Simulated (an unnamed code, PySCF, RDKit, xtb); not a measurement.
# SiNF: from the formula to a structure

Only the formula SiNF is given. Aim: find the structure of lowest free energy at 400 K, then its properties.

Plan: many cheap relaxations first (GFN2-xTB), then density-functional screening, relaxation at PBE0-D3(BJ)/def2-SVP, vibrations and a final energy. The numbers are computed, not measured.

3 further runs of the same task are left out: 3 set aside as unsound or not needed.

### Step 1. Candidates

A program enumerates the bonding patterns with one Lewis structure each (two rings at most, one unusual centre or charged pair), with their diastereomers. O–O, O–halogen and N–halogen bonds and N–N–N chains are not drawn. That gives 1 candidate.

```tsv
label	SMILES	spin
c447	N#[Si]F	singlet
```

Candidates are built by distance geometry, with a force field where one applies, in up to four conformers (letters a to d).

### Step 2. Cheap relaxation of all starts

All 1 starts are relaxed the same way. One of them, c447a (enumerated, embedded by distance geometry and MMFF94), in full:

Input file start.xyz:

```xyz
3
c447a
F     -2.279132    -1.665647    -2.867747
N     -3.417313     0.759918    -3.386060
Si    -1.993231    -0.278341    -3.540011
```

Started as:

```
xtb start.xyz --gfn 2 --opt
```

Log, shortened:

```text
* xtb version 6.7.1
[...]
          :  # basis functions                  18          :
[...]
          :  # electrons                        16          :
[...]
          :  Hamiltonian                  GFN2-xTB          :
[...]
          :  net charge                          0          :
          :  unpaired electrons                  0          :
[...]
   *** convergence criteria satisfied after 19 iterations ***
[...]
   *** GEOMETRY OPTIMIZATION CONVERGED AFTER 12 ITERATIONS ***
[...]
   *** convergence criteria satisfied after 3 iterations ***
[...]
         ::                     SUMMARY                     ::
         :::::::::::::::::::::::::::::::::::::::::::::::::::::
         :: total energy              -9.378714081010 Eh    ::
         :: gradient norm              0.000413716614 Eh/a0 ::
         :: HOMO-LUMO gap              4.636898453698 eV    ::
         ::.................................................::
         :: SCC energy                -9.453367408477 Eh    ::
         :: -> isotropic ES            0.019223042546 Eh    ::
         :: -> anisotropic ES          0.016069567364 Eh    ::
         :: -> anisotropic XC         -0.030218643654 Eh    ::
         :: -> dispersion             -0.001052172814 Eh    ::
         :: repulsion energy           0.074653327467 Eh    ::
         :: add. restraining           0.000000000000 Eh    ::
         :: total charge               0.000000000000 e     ::
         :::::::::::::::::::::::::::::::::::::::::::::::::::::
[...]
         8        2.0000           -0.3893496             -10.5947 (HOMO)
         9                         -0.2189468              -5.9578 (LUMO)
[...]
     #   Z          covCN         q      C6AA      α(0)
     1   9          0.705    -0.149    10.732     3.868
     2   7          0.822    -0.275    27.627     7.651
     3  14          1.528     0.424   187.667    29.200
[...]
     #   Z sym  total        # sym  WBO       # sym  WBO       # sym  WBO
 ---------------------------------------------------------------------------
     1   9      1.383 --     3      1.272     2      0.112
     2   7      3.061 --     3      2.949     1      0.112
     3  14      4.221 --     2      2.949     1      1.272
 ---------------------------------------------------------------------------
[...]
molecular dipole:
                 x           y           z       tot (Debye)
 q only:        0.150      -0.322       0.069
   full:        0.767      -1.643       0.352       4.695
molecular quadrupole (traceless):
[...]
          | TOTAL ENERGY               -9.378714081010 Eh   |
          | GRADIENT NORM               0.000413716614 Eh/α |
          | HOMO-LUMO GAP               4.636898453698 eV   |
           -------------------------------------------------
[...]
```

### Step 3. What the search left

1 of the 1 relaxations converged. 1 distinct structure remains:

```tsv
label	start	SMILES after	spin	energy (kcal/mol)
c447a	drawn	N#[Si]F	singlet	0.0
```

### Step 4. Second filter: single points

A choice of the minima (the low ones first, few conformers of a pattern, up to a cap) and the lowest that fell apart get a single point at r2SCAN-D4/def2-SVP on the tight-binding geometry, and one at HF/STO-3G for comparison. The lowest singlets are also tried as triplets at the same geometry (label ending in t). The first, c447a:

Input file input.yaml:

```yaml
crystal:
  periodic: [false, false, false]
  atoms:
    - {symbol: F, position_ang: [-1.911707, -1.788762, -2.965651]}
    - {symbol: "N", position_ang: [-3.211381, 0.992432, -3.562117]}
    - {symbol: Si, position_ang: [-2.566588, -0.387740, -3.266050]}
basis:
  gaussian: {orbitals: def2-SVP}
scf: {lower_state_search: "off"}
hamiltonian: {xc: r2scan, dispersion: d4}
```

Started as:

```
dft run input.yaml --threads 1 --pin off --max-ram 2610MiB --events-out events.jsonl --progress --plain --runs-dir runs
```

Log, shortened:

```text
Warning: RAYON_NUM_THREADS=1 ignored (pool sized by the plan → 1); use --threads N
Functional definition: r2SCAN
  name "r2SCAN"
[...]
516 factors; their error is unknown
[...]
mean field -12073.26573305 eV, -443.6843321360 hartree, gradient 9.9e-7 eV, S^2 0.000000; 0 other end points of the search recorded, 0 dependent functions left out
reference -12073.26573940 eV, -443.6843323697 hartree; 15, 15 occupied and 31, 31 virtual orbitals, 516 factors
Total energy: -12073.27541179 eV, -443.6846878231 hartree
Checks for a lower state left out: stability, starts, cluster_reference, orbital_swaps, neighbouring_geometries, increment
```

Wall time 1.5 s (1 thread of Arm Neoverse N1, shared host).

Relative energies in kcal/mol, each column from its lowest structure that stays in one piece:

```tsv
label	SMILES	spin	GFN2-xTB	HF/STO-3G	r2SCAN-D4/def2-SVP
c447a	N#[Si]F	singlet	0.0	0.0	0.0
c447at	N#[Si]F	triplet	–	–	41.1
```

### Step 5. Refinement at PBE0-D3(BJ)/def2-SVP

2 candidates are relaxed at PBE0-D3(BJ)/def2-SVP (chosen among the lowest in one piece, with other spins of them). The first, c447a:

Input file input.yaml:

```yaml
crystal:
  periodic: [false, false, false]
  atoms:
    - {symbol: F, position_ang: [-1.911707, -1.788762, -2.965651]}
    - {symbol: N, position_ang: [-3.211381, 0.992432, -3.562117]}
    - {symbol: Si, position_ang: [-2.566588, -0.387740, -3.266050]}
basis:
  gaussian:
    orbitals: def2-SVP
scf:
  lower_state_search: "off"
magnetization:
  spin_polarized: false
  initial_magnetization: 0
hamiltonian:
  xc: pbe0
  dispersion: d3bj
relax:
  f_tol: 0.003
```

Started as:

```
dft run input.yaml --threads 1 --pin off --max-ram 2610MiB --events-out events.jsonl --progress --plain --runs-dir runs
```

Log, shortened:

```text
Warning: RAYON_NUM_THREADS=1 ignored (pool sized by the plan → 1); use --threads N
[...]
Functional definition: PBE0
  name "PBE0"
[...]
468 factors; integrals over basis functions are off by at most 2.6e-4 eV
[...]
mean field -12068.08275483 eV, -443.4938611996 hartree, gradient 8.4e-6 eV, S^2 0.000000; 0 other end points of the search recorded, 0 dependent functions left out
[...]
reference -12068.08277200 eV, -443.4938618307 hartree; 15, 15 occupied and 31, 31 virtual orbitals, 468 factors
relax step   1: F+E_penalty+E_count = -12068.11706007 eV  Δ(F+E_penalty+E_count) = +0.000e0 eV  max|allowed force component| = 8.828e-1 eV/Å  Δτ_max = 0.0000 Å  (15 SCF iters, accepted)
[...]
relax step   3: F+E_penalty+E_count = -12068.13310487 eV  Δ(F+E_penalty+E_count) = -4.826e-3 eV  max|allowed force component| = 2.426e-2 eV/Å  Δτ_max = 0.0111 Å  (18 SCF iters, accepted)
[...]
relax step   4: F+E_penalty+E_count = -12068.13311536 eV  Δ(F+E_penalty+E_count) = -1.048e-5 eV  max|allowed force component| = 5.831e-4 eV/Å  Δτ_max = 0.0005 Å  (15 SCF iters, accepted)
Total energy: -12068.13313263 eV, -443.4957125497 hartree
Atom 0 at    -1.903048    -1.807312    -2.961669 Å, force     0.000133    -0.000484     0.000142 eV/Å
Atom 1 at    -3.218156     1.006907    -3.565217 Å, force    -0.000049    -0.000099     0.000060 eV/Å
Atom 2 at    -2.568472    -0.383665    -3.266932 Å, force    -0.000084     0.000583    -0.000202 eV/Å
Dipole moment:     0.252043    -0.539482     0.115725 e Å
Checks for a lower state left out: stability, starts, cluster_reference, orbital_swaps, neighbouring_geometries, increment
```

Wall time 4.2 s (1 thread of Arm Neoverse N1, shared host).

Energy change by step (eV): 0.0000, -0.0112, -0.0160, -0.0161.

After the run. Bond lengths: F1–Si3 1.601 Å, N2–Si3 1.564 Å. Angles: F1–Si3–N2 180.0°.

### Step 6. Ranking at PBE0-D3(BJ)/def2-SVP

```tsv
label	spin	r2SCAN-D4/def2-SVP (kcal/mol)	PBE0-D3(BJ)/def2-SVP, relaxed (kcal/mol)	time
c447a	singlet	0.0	0.0	4.2 s
c447at	triplet	41.1	3.6	1.9 min
```

c447a: Bond lengths: F1–Si3 1.601 Å, N2–Si3 1.564 Å. Angles: F1–Si3–N2 180.0°.

c447at: Bond lengths: F1–Si3 1.623 Å, N2–Si3 1.683 Å. Angles: F1–Si3–N2 112.2°.

### Step 7. Are they minima? Harmonic frequencies

The lowest few in one piece go on as finalists. Harmonic vibrations at PBE0-D3(BJ)/def2-SVP test each finalist and give the zero-point energy and the thermal terms. The first, c447a:

Input file input.yaml:

```yaml
crystal:
  periodic: [false, false, false]
  atoms:
    - {symbol: F, position_ang: [0.000000, 0.000000, -1.588429]}
    - {symbol: "N", position_ang: [0.000000, 0.000000, 1.576000]}
    - {symbol: Si, position_ang: [0.000000, 0.000000, 0.012429]}
basis:
  gaussian: {orbitals: def2-SVP}
phonons: {}
scf: {lower_state_search: "off"}
hamiltonian: {xc: pbe0, dispersion: d3bj}
```

Started as:

```
dft run input.yaml --threads 1 --pin off --max-ram 2610MiB --events-out events.jsonl --progress --plain --runs-dir runs
```

Log, shortened:

```text
Warning: RAYON_NUM_THREADS=1 ignored (pool sized by the plan → 1); use --threads N
Functional definition: PBE0
  name "PBE0"
[...]
466 factors; integrals over basis functions are off by at most 4.3e-4 eV
[...]
mean field -12068.09890893 eV, -443.4944548521 hartree, gradient 9.8e-6 eV, S^2 0.000000; 0 other end points of the search recorded, 0 dependent functions left out
[...]
reference -12068.09892621 eV, -443.4944554869 hartree; 15, 15 occupied and 31, 31 virtual orbitals, 466 factors
[...]
466 factors; integrals over basis functions are off by at most 4.3e-4 eV
mean field -12068.09890792 eV, -443.4944548148 hartree, gradient 2.4e-6 eV, S^2 0.000000; 0 other end points of the search recorded, 0 dependent functions left out
[...]
reference -12068.09892519 eV, -443.4944554495 hartree; 15, 15 occupied and 31, 31 virtual orbitals, 466 factors
[...]
466 factors; integrals over basis functions are off by at most 4.3e-4 eV
[...]
reference -12068.09864562 eV, -443.4944451755 hartree; 15, 15 occupied and 31, 31 virtual orbitals, 466 factors
[...]
466 factors; integrals over basis functions are off by at most 4.3e-4 eV
mean field -12068.09862619 eV, -443.4944444614 hartree, gradient 4.3e-6 eV, S^2 0.000000; 0 other end points of the search recorded, 0 dependent functions left out
[...]
reference -12068.09864345 eV, -443.4944450958 hartree; 15, 15 occupied and 31, 31 virtual orbitals, 466 factors
Total energy: -12068.13313264 eV, -443.4957125502 hartree
Atom 0 at     0.000000     0.000000    -1.588429 Å, force    -0.000000     0.000000    -0.000509 eV/Å
Atom 1 at     0.000000     0.000000     1.576000 Å, force    -0.000000     0.000000    -0.000077 eV/Å
Atom 2 at     0.000000     0.000000     0.012429 Å, force     0.000000    -0.000000     0.000586 eV/Å
Dipole moment:    -0.000000    -0.000000    -0.606596 e Å
Vibrations: 155.70 155.70 816.22 1328.68 cm⁻¹, zero-point energy 0.152271 eV
Checks for a lower state left out: stability, starts, cluster_reference, orbital_swaps, neighbouring_geometries, increment
```

Wall time 17 s (1 thread of Arm Neoverse N1, shared host).

### Step 8. Thermal terms of the finalists

At 400 K and 1 atm, ideal gas, rigid rotor and harmonic oscillator:

```tsv
label	SMILES	spin	point group	lowest mode (cm⁻¹)	zero-point (kcal/mol)	G − E (kcal/mol)
c447a	N#[Si]F	singlet	C∞v	156	3.5	-17.5
c447at	N#[Si]F	triplet	Cs	252	2.9	-20.5
```

### Step 9. Last filter: a higher level

Single points at CCSD(T)/def2-TZVPP on the refined geometries decide the order.

c447a, CCSD(T)/def2-TZVPP:

input.yaml, as its differences from that of step 7:

```diff
@@ -7,5 +7,3 @@
 basis:
-  gaussian: {orbitals: def2-SVP}
-phonons: {}
-scf: {lower_state_search: "off"}
-hamiltonian: {xc: pbe0, dispersion: d3bj}
+  gaussian: {orbitals: def2-TZVPP}
+correlation: {method: ccsd_t, frozen_orbitals: {"N": 1, Si: 5, F: 1}}
```

Started as:

```
dft run input.yaml --threads 1 --pin off --max-ram 2610MiB --events-out events.jsonl --progress --plain --runs-dir runs
```

Log, shortened:

```text
Warning: RAYON_NUM_THREADS=1 ignored (pool sized by the plan → 1); use --threads N
Functional definition: HF
  name "HF"
[...]
655 factors; integrals over basis functions are off by at most 1.2e-3 eV
[...]
mean field -12048.71625757 eV, -442.7821555525 hartree, gradient 2.6e-6 eV, S^2 0.000000; 3 other end points of the search recorded, 0 dependent functions left out; unrestricted orbitals would lower it
7 core orbitals not correlated: weight in the atoms' cores, before any rotation towards them, 1.000 or more for the frozen orbitals, at most 0.000 for the correlated occupied ones
reference -12048.71625757 eV, -442.7821555525 hartree; 8, 8 occupied and 89, 89 virtual orbitals, 655 factors
second order -16.23734210 eV of doubles, -0.00000000 eV of singles
cycle   1  -14.91474039 eV  change     1.3e0 eV  update   1.8e-1
[...]
cycle  12  -15.82210860 eV  change   -1.9e-5 eV  update   7.0e-6
perturbative correction -0.89328035 eV, -0.0328274473 hartree
Total energy: -12065.43164652 eV, -443.3964347663 hartree
```

Run time: 8.1 s. Hardware: 1 thread of Arm Neoverse N1, shared host.

### Step 10. c447at at CCSD(T)/def2-TZVPP

Input file input.yaml:

```yaml
crystal:
  periodic: [false, false, false]
  atoms:
    - {symbol: F, position_ang: [-1.723939, -1.502947, -3.157084]}
    - {symbol: "N", position_ang: [-2.901833, 0.924107, -3.659896]}
    - {symbol: Si, position_ang: [-3.063904, -0.605230, -2.976838]}
basis:
  gaussian: {orbitals: def2-TZVPP}
magnetization: {spin_polarized: true, initial_magnetization: 2}
correlation: {method: ccsd_t, frozen_orbitals: {"N": 1, Si: 5, F: 1}}
scf: {omitted_lower_state_checks: [cluster_reference]}
```

Started as:

```
dft run input.yaml --threads 1 --pin off --max-ram 2610MiB --events-out events.jsonl --progress --plain --runs-dir runs
```

Log, shortened:

```text
Warning: RAYON_NUM_THREADS=1 ignored (pool sized by the plan → 1); use --threads N
Functional definition: HF
  name "HF"
[...]
655 factors; integrals over basis functions are off by at most 1.1e-3 eV
[...]
mean field -12050.69804460 eV, -442.8549848824 hartree, gradient 2.6e-6 eV, S^2 2.292711; 13 other end points of the search recorded, 0 dependent functions left out
7 core orbitals not correlated: weight in the atoms' cores, before any rotation towards them, 1.000 or more for the frozen orbitals, at most 0.000 for the correlated occupied ones
reference -12050.69804460 eV, -442.8549848824 hartree; 9, 7 occupied and 88, 90 virtual orbitals, 655 factors
second order -12.46995184 eV of doubles, -0.00000000 eV of singles
cycle   1  -12.74288504 eV  change   -2.7e-1 eV  update   1.0e-1
[...]
cycle  32  -13.46762007 eV  change    1.8e-5 eV  update   7.4e-6
perturbative correction -0.55481889 eV, -0.0203892181 hartree
Total energy: -12064.72048356 eV, -443.3703000094 hartree
Checks for a lower state left out: cluster_reference
```

It took 79 s on 1 thread of Arm Neoverse N1, shared host; peak memory 0.71 GiB.

For c447a the log finds that unrestricted Hartree-Fock orbitals lie lower, a sign to watch the closed-shell reference there.

### Step 11. Free energies and the winner

Energies in kcal/mol from c447a; G adds the thermal terms to the CCSD(T)/def2-TZVPP energy. The columns left of the relaxed level are at the tight-binding geometries.

```tsv
label	SMILES	spin	r2SCAN-D4/def2-SVP	PBE0-D3(BJ)/def2-SVP	HF/def2-TZVPP	MP2/def2-TZVPP	CCSD(T)/def2-TZVPP	G	share at equilibrium	T1
c447a	N#[Si]F	singlet	0.0	0.0	0.0	0.0	0.0	0.0	100.0 %	0.026
c447at	N#[Si]F	triplet	41.1	3.6	-45.7	41.2	16.4	13.4	< 0.1 %	0.101
```

Lowest found: c447a, `N#[Si]F`, a singlet of point group C∞v. Bond lengths: F1–Si3 1.601 Å, N2–Si3 1.564 Å. Angles: F1–Si3–N2 180.0°.

```xyz
3

F     0.0000    0.0000   -1.5884
N     0.0000    0.0000    1.5760
Si    0.0000    0.0000    0.0124
```

### Step 12. Density, orbitals and dipole (PBE0/def2-TZVPD)

Input file input.yaml:

```yaml
basis:
  gaussian: {orbitals: def2-TZVPD}
crystal:
  periodic: [false, false, false]
  atoms:
    - symbol: F
      position_ang: [0.000000, 0.000000, -1.588429]
    - symbol: N
      position_ang: [0.000000, 0.000000, 1.576000]
    - symbol: Si
      position_ang: [0.000000, 0.000000, 0.012429]
hamiltonian: {xc: {name: PBE0}}
output: {forces: true, orbitals: {seedname: orbitals}}
```

Started as:

```
dft run input.yaml --threads 1 --pin off --max-ram 2610MiB --events-out events.jsonl --progress --plain --runs-dir runs
```

Log, shortened:

```text
Warning: RAYON_NUM_THREADS=1 ignored (pool sized by the plan → 1); use --threads N
Functional definition: PBE0
  name "PBE0"
[...]
672 factors; their error is unknown
[...]
mean field -12076.35377165 eV, -443.7978154616 hartree, gradient 2.0e-5 eV, S^2 0.000000; 0 other end points of the search recorded, 0 dependent functions left out
[...]
reference -12076.35380139 eV, -443.7978165546 hartree; 15, 15 occupied and 105, 105 virtual orbitals, 672 factors
Total energy: -12076.35380139 eV, -443.7978165546 hartree
Atom 0 at     0.000000     0.000000    -1.588429 Å, force    -0.000000    -0.000000     0.820403 eV/Å
Atom 1 at     0.000000     0.000000     1.576000 Å, force    -0.000000    -0.000000    -0.312357 eV/Å
Atom 2 at     0.000000     0.000000     0.012429 Å, force     0.000000     0.000000    -0.508046 eV/Å
Dipole moment:    -0.000000     0.000000    -0.675811 e Å
```

Run time: 3.9 s. Hardware: 1 thread of Arm Neoverse N1, shared host.

### Step 13. Frequencies after a tight-binding relaxation (GFN2-xTB)

Input file start.xyz:

```xyz
3
c447a
F      0.000000     0.000000    -1.588429
N      0.000000     0.000000     1.576000
Si     0.000000     0.000000     0.012429
```

Started as:

```
xtb start.xyz --gfn 2 --ohess tight
```

Log, shortened:

```text
* xtb version 6.7.1
[...]
          :  # basis functions                  18          :
[...]
          :  # electrons                        16          :
[...]
          :  Hamiltonian                  GFN2-xTB          :
[...]
          :  net charge                          0          :
          :  unpaired electrons                  0          :
[...]
   *** convergence criteria satisfied after 12 iterations ***
[...]
   *** GEOMETRY OPTIMIZATION CONVERGED AFTER 5 ITERATIONS ***
[...]
   *** convergence criteria satisfied after 3 iterations ***
[...]
         ::                     SUMMARY                     ::
         :::::::::::::::::::::::::::::::::::::::::::::::::::::
         :: total energy              -9.378714031846 Eh    ::
         :: gradient norm              0.000640172952 Eh/a0 ::
         :: HOMO-LUMO gap              4.634234826122 eV    ::
         ::.................................................::
         :: SCC energy                -9.453190177342 Eh    ::
         :: -> isotropic ES            0.019224380195 Eh    ::
         :: -> anisotropic ES          0.016075534014 Eh    ::
         :: -> anisotropic XC         -0.030227046564 Eh    ::
         :: -> dispersion             -0.001052148233 Eh    ::
         :: repulsion energy           0.074476145496 Eh    ::
         :: add. restraining           0.000000000000 Eh    ::
         :: total charge               0.000000000000 e     ::
         :::::::::::::::::::::::::::::::::::::::::::::::::::::
[...]
         8        2.0000           -0.3892932             -10.5932 (HOMO)
         9                         -0.2189882              -5.9590 (LUMO)
[...]
     #   Z          covCN         q      C6AA      α(0)
     1   9          0.705    -0.149    10.732     3.868
     2   7          0.822    -0.275    27.628     7.651
     3  14          1.528     0.424   187.667    29.200
[...]
molecular dipole:
                 x           y           z       tot (Debye)
 q only:       -0.000      -0.000      -0.363
   full:       -0.000      -0.000      -1.848       4.697
molecular quadrupole (traceless):
[...]
          | TOTAL ENERGY               -9.378714031846 Eh   |
          | TOTAL ENTHALPY             -9.367557924609 Eh   |
          | TOTAL FREE ENERGY          -9.394699989887 Eh   |
          | GRADIENT NORM               0.000640071802 Eh/α |
[...]
```

[end of part 1 of 2]
